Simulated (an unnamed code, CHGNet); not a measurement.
Elastic constant C44 (GPa) of solids drawn from the class of elemental solids other than molecular ones, at two levels: the machine-learned potential CHGNet-r²SCAN (trained on r²SCAN data), and PBE (plane waves, PAW; the unnamed code).

```tsv
solid	CHGNet-r²SCAN	PBE	shift (%)
bcc Li	5.58	11.6	+108
hcp Sc	12.7	29.6	+133
white tin (β-Sn)	6.96	19.4	+179
fcc Ag	23.7	42.2	+78
hcp Tl	3.68	7.22	+96
hcp Os	50.2	258	+414
diamond-structure Si	23.0	74.2	+223
hcp Cd	0.92	8.52	+826
fcc Ni	64.4	133	+107
fcc Sr	8.51	9.95	+16.9
```

The shifts run from +16.9 % to +826 %, with a median of +120 %.

Of 10 rows, PBE is the larger in 10 and the smaller in 0.

The unnamed code's runs of these crystals have no spin polarisation, but for fcc Ni.

Density-functional runs with spin start from parallel moments for fcc Ni.

Spin–orbit coupling is left out, also for the solids with elements from indium on (white tin (β-Sn), hcp Tl, hcp Os); its size isn't shown.

Each level is taken at its own relaxed cell. For white tin, CHGNet-r²SCAN's cell has stretched far along c and shrunk across it, away from the white-tin structure that PBE keeps, so that row compares two different structures. The unnamed code's density-functional and Hartree–Fock values are scalar-relativistic unless marked +SOC, with PAW data made under PBE.
